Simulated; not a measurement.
Breaking the Cl1–H2 bond in HCl (multiplicity 1 held). Energies count from the point at 1.282 Å.


```
level                                energy at R = 5.128 Å (kcal/mol)  minus FCI/6-31G  cost
-----------------------------------  --------------------------------  ---------------  ----
R-HF/6-31G                                                     194.48           117.16     -
U-HF/6-31G                                                      60.17           -17.14     -
R-MP2/6-31G                                                     66.93           -10.39     -
U-MP2/6-31G                                                     74.50            -2.82     -
R-SCS-MP2/6-31G                                                 44.62           -32.70     -
U-SCS-MP2/6-31G                                                 75.71            -1.61     -
R-CCSD/6-31G                                                    79.96             2.64     -
U-CCSD/6-31G                                                    77.17            -0.15     -
R-CCSD(T)/6-31G                                                 71.86            -5.46    ×1
U-CCSD(T)/6-31G                                                 77.27            -0.05     -
R-CCSDT/6-31G                                                   77.38             0.06     -
R-CCSDT(Q)/6-31G                                                77.66             0.34    ×2
CASSCF(8,5)/6-31G                                               72.99            -4.33     -
SC-NEVPT2 on CASSCF(8,5)/6-31G                                  77.63             0.31     -
FIC-NEVPT4(SD) on CASSCF(8,5)/6-31G                             77.31            -0.01     -
FIC-MRCISD on CASSCF(8,5)/6-31G                                 77.11            -0.21     -
FIC-MRCISD+Q on CASSCF(8,5)/6-31G                               77.22            -0.10     -
FCI/6-31G                                                       77.32             0.00     -
```

 Full CI is exact for the correlated electrons in its own basis alone.

The rows run from 44.62 (R-SCS-MP2/6-31G) to 194.48 kcal/mol (R-HF/6-31G). At this distance R-CCSD ends 2.64 kcal/mol above full CI and R-CCSD(T) 5.46 kcal/mol below it: both are failures of these methods on a closed-shell reference once the bond is broken, not the bond's true energy.

R- and RO- levels are restricted; in cc, def2 and unpolarised 6-31G sets they are followed outwards from rest. Unrestricted levels (U-) break spin symmetry where that is lower. Active spaces are followed from rest. Full CI gives the lowest state of the spin. Curves can end on different states.

Correlated levels freeze the cores.

Doubts at one or more of the structures used: a restricted determinant that unrestricted orbitals would lower (R-HF/6-31G, R-MP2/6-31G, R-SCS-MP2/6-31G, R-CCSD/6-31G, R-CCSD(T)/6-31G, R-CCSDT/6-31G, R-CCSDT(Q)/6-31G); a spin-contaminated determinant (U-HF/6-31G, U-MP2/6-31G, U-SCS-MP2/6-31G, U-CCSD/6-31G, U-CCSD(T)/6-31G); other coupled-cluster roots lie near (R-CCSD/6-31G, R-CCSD(T)/6-31G, R-CCSDT/6-31G, R-CCSDT(Q)/6-31G); T1 above 0.05 (R-CCSD/6-31G, R-CCSD(T)/6-31G, R-CCSDT/6-31G, R-CCSDT(Q)/6-31G).

Codes used: unnamed code (Gaussian basis) for Hartree–Fock, density functionals and correlated methods. Values without a source in brackets are computed.

Costs are rough ratios of core time to R-CCSD(T)/6-31G (about 0.9 s over the structures, on one shared machine); a dash marks a level with no comparable run of its own.

The program is an electronic-structure code.
